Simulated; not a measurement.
A nudged elastic band was laid between two geometries of C$_{3}$H$_{6}$FNO (12 atoms, charge 0, multiplicity 1).

Level of theory: RKS B3LYP-D4/def2-SVP.

| Property | Result |
| --- | --- |
| movable images | 5 |
| climbing image | yes |
| spring | 5.0 eV/Å² |
| optimiser | quadratic models (default) |
| start path | through a guess of the saddle point |
| force threshold | 0.05 eV/Å |
| iteration limit | 60 |
| end points | relaxed |

Initial state:

```xyz
12
Properties=species:S:1:pos:R:3
C -0.325 -1.219 1.834
N -0.319 -0.257 1.011
C -0.350 -0.520 -0.400
F -0.256 -1.851 -0.710
O 0.712 0.090 -1.032
C 0.653 1.501 -1.065
H -0.287 -0.998 2.911
H -0.367 -2.279 1.533
H -1.325 -0.154 -0.790
H 1.532 1.844 -1.627
H 0.671 1.933 -0.051
H -0.261 1.854 -1.581
```

Final state:

```xyz
12
Properties=species:S:1:pos:R:3
C -0.423 -0.903 1.723
N -0.897 -0.211 0.775
C -0.614 -0.563 -0.587
F 0.405 -1.516 -0.676
O -0.296 0.522 -1.353
C 0.759 1.340 -0.870
H -0.668 -0.622 2.758
H 0.228 -1.781 1.573
H -1.516 -1.018 -1.032
H 0.909 2.130 -1.617
H 1.694 0.766 -0.760
H 0.496 1.799 0.099
```

(1) What changes between the two ends?

(2) What energy profile does the band end with?

(3) What is the geometry of the highest image?

(4) What are the harmonic wavenumbers there?

The band took 19 iterations and roughly 7 core-minutes.

## Answers

(1) No bond is made or broken. The dihedral N2–C3–O5–C6 goes from -69 to 54°.

(2) The run converged. The highest image is number 3 of 0 to 6, 0.081 eV above the first end and 0.159 eV above the last; the last end lies 0.078 eV below the first. A vibrational analysis at the climbing image gives one clearly imaginary mode, 113i cm⁻¹: a first-order saddle point.

```
image  path coordinate (Å)  energy (eV)  dihedral N2–C3–O5–C6 (°)
    0                 0.00        0.000                       -69
    1                 0.60        0.015                       -56
    2                 1.19        0.053                       -38
    3                 1.79        0.081                       -13
    4                 2.49        0.023                        20
    5                 3.19       -0.055                        43
    6                 3.89       -0.078                        54
```

(3) 
```xyz
12
Properties=species:S:1:pos:R:3:forces:R:3
C -0.366 -0.975 1.736 0.01 0.00 0.00
N -0.577 -0.171 0.781 -0.01 0.00 -0.01
C -0.487 -0.632 -0.572 0.00 0.01 0.01
F 0.011 -1.917 -0.675 0.01 -0.01 0.00
O 0.319 0.163 -1.355 -0.01 -0.01 0.00
C 0.721 1.439 -0.892 0.00 0.01 0.00
H -0.448 -0.607 2.769 0.00 0.00 0.00
H -0.101 -2.035 1.590 -0.01 0.00 0.00
H -1.517 -0.674 -0.982 0.00 0.00 -0.01
H 1.332 1.869 -1.697 0.00 0.00 0.00
H 1.328 1.382 0.027 0.00 0.00 0.00
H -0.138 2.103 -0.696 0.00 -0.01 0.00
```

(4) 113i, 127, 191, 290, 348, 490, 539, 610, 764, 987, 1035, 1070, 1091, 1171, 1195, 1220, 1241, 1365, 1374, 1462, 1467, 1480, 1490, 1766, 2998, 3019, 3054, 3095, 3138, 3157 cm⁻¹.

Run time: 3.7 min on 2 threads of AMD EPYC 7R43 64-Core Processor (Zen 3), on a shared host, peak memory 0.29 GiB.
